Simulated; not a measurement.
Redistribution: C2H2ClF + C4H9Cl → C2H3F + C4H8Cl2

Gas-phase species: C2H2ClF (fluorochloroethylene) `C=C(F)Cl`, singlet; C4H9Cl (2-chlorobutane) `CCC(C)Cl`, singlet; C2H3F `C=CF`, singlet; C4H8Cl2 (1,3-dichlorobutane) `CC(Cl)CCCl`, singlet. The partners trade Cl for H; both sit on C, so the bond types are kept.

Shapes, held fixed at every level: PBE0-D4/def2-TZVP. Flexible molecules stand in one conformer, not always the lowest. Programs: an electronic-structure code. The zero-point and thermal change to 298 K, harmonic and unscaled (PBE0-D4/def2-TZVP), is +2.2 kJ/mol.

| level | kind | ΔH(298 K) (kJ/mol) | less CCSD(T)/CBS estimate |
| --- | --- | --- | --- |
| SPW92/def2-TZVPP | LDA | +16.2 | +17.1 |
| PBE-D4/def2-TZVPP | GGA | +10.4 | +11.3 |
| BHLYP-D4/def2-TZVPP | global hybrid | -1.0 | -0.1 |
| r2SCAN0-D4/def2-TZVPP | global hybrid | +6.7 | +7.6 |
| wB97M-V/def2-TZVPP | range-separated hybrid | +3.3 | +4.2 |
| wB97X-V/def2-TZVPP | range-separated hybrid | +2.9 | +3.8 |
| MP2/def2-SVP | perturbation theory | +9.3 | +10.2 |
| CCSD(T)/CBS estimate | coupled cluster or CI | -0.9 | 0.0 |

The highest level, CCSD(T)/CBS estimate, gives ΔH(298 K) = -0.9 kJ/mol; the levels span -1.0 to +16.2. That is about zero within the method's error. They disagree on the sign: 6 of 8 are positive. The column of differences is taken from that level and isn't an error. No measured value is set beside it here. The CBS estimate extrapolates MP2 from def2-TZVPP and def2-QZVPP and adds CCSD(T) − MP2 in the triple-zeta set, cores frozen.

Run times: 40 timed runs behind this (inputs of 6 to 14 atoms) took 0.55 s to 4.3 min of wall time each (median 5.8 s), on 2 to 4 threads of AMD EPYC 7R13 or Arm Neoverse V2 (where recorded), plus one NVIDIA H100 GPU for 10 of the runs. Some hosts and some GPUs were shared with other jobs. The program was a development build.
